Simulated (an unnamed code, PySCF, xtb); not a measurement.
Protons, H atoms and electrons added to or taken from hydrogen fluoride, HF (`F`). All species are isolated molecules in the gas phase. Strings in code marks are SMILES.

Quantity: proton affinity at 298 K, in kcal/mol. Enthalpy corrections at 298 K come from GFN2-xTB frequencies (xtb) at GFN2-xTB's own geometries. It makes the protonated ion nearly linear, where M06-2X gives a clearly bent one, so the correction, shared by all levels, is rough.

Level 1: frozen-core MP2/cc-pVTZ // M06-2X/def2-TZVP (unnamed code)
Level 2: B3LYP/6-31G* // M06-2X/def2-TZVP (PySCF)
Level 3: BP86/6-31G* // M06-2X/def2-TZVP (PySCF)
Level 4: PBE/6-31G* // M06-2X/def2-TZVP (PySCF)

```
species                       level 2  level 3  level 4
----------------------------  -------  -------  -------
proton added at F1: `[FH2+]`    124.1    126.0    125.8
```

Task: What does level 1 give for each?

Result: 
- proton added at F1: `[FH2+]`: 121.3
